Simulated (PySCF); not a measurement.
Compound: C4H5NO (charge +1 and doublet state).
Cartesian coordinates in Å at the GFN2-xTB level; atoms count from 1:
```xyz
11
C4H5NO angstrom
C     -1.357   -0.372   -0.477
C     -0.067    0.024    0.050
C      0.937   -0.816    0.659
N      2.015   -0.131    0.794
O      1.792    1.157    0.473
C      0.603    1.266   -0.041
H     -1.266   -0.948   -1.412
H     -1.876   -1.041    0.213
H     -1.950    0.505   -0.751
H      0.894   -1.866    0.880
H      0.280    2.225   -0.415
```

As a line formula: `C[C]1C=NO[CH+]1` [radical] (charge +1).

The calculation used PySCF, UKS B3LYP, pcH-1 on C H N O, non-relativistic, mean-field spin-orbit, GIAO. Geometry: GFN2-xTB; no solvent, vibrations or thermal averaging. A GFN2-xTB geometry isn't a minimum of the functional, and hyperfine couplings can be far from their values at a DFT geometry, by a factor of two or more for some ions and for spin on atoms past the first row. Stability of the SCF solution: not tested.

Task: Where do the isotropic ENDOR lines of N4, H7/H8/H9, H11 and H10 fall at 333.0 mT, to first order?

Result: ν± = |νn ± a/2|, one line for each electron-spin manifold; νn = |g_N| × 7.62259 MHz/T × B.

| nuclei | isotope | g_N | νn (MHz) | a_iso (MHz) | lower line (MHz) | upper line (MHz) |
| --- | --- | --- | --- | --- | --- | --- |
| N4 | 14N | 0.4038 | 1.02 | 16.30 | 7.12 | 9.17 |
| H7/H8/H9 | 1H | 5.5857 | 14.18 | 82.59 | 27.12 | 55.47 |
| H11 | 1H | 5.5857 | 14.18 | -30.93 | 1.29 | 29.64 |
| H10 | 1H | 5.5857 | 14.18 | 5.17 | 11.59 | 16.76 |

Task: Which pairs are centred on the nuclear Larmor frequency, and which on half the coupling?

Result: Centred on νn, since |a| < 2νn: H10. Centred on |a|/2 and split by 2νn: N4, H7/H8/H9 and H11.

Means are taken over nuclei equivalent by connectivity, which assumes that they swap fast. The three 1H nuclei of mean +82.6 MHz run from 23.7 to 158.4 MHz in the frozen geometry.

The largest Mulliken spin populations are on C2 (+0.41), C6 (+0.37), N4 (+0.26) and C3 (-0.13). Three atoms exceed +0.15. The positive populations add up to 1.15 and the negative ones to -0.15, together 2S = 1.

The PySCF run behind this (11 atoms in its input) took 75 s (wall time) on one thread of Intel Xeon at 2.5 GHz, with a peak memory of 0.79 GiB. The host was shared, so the time is rough.
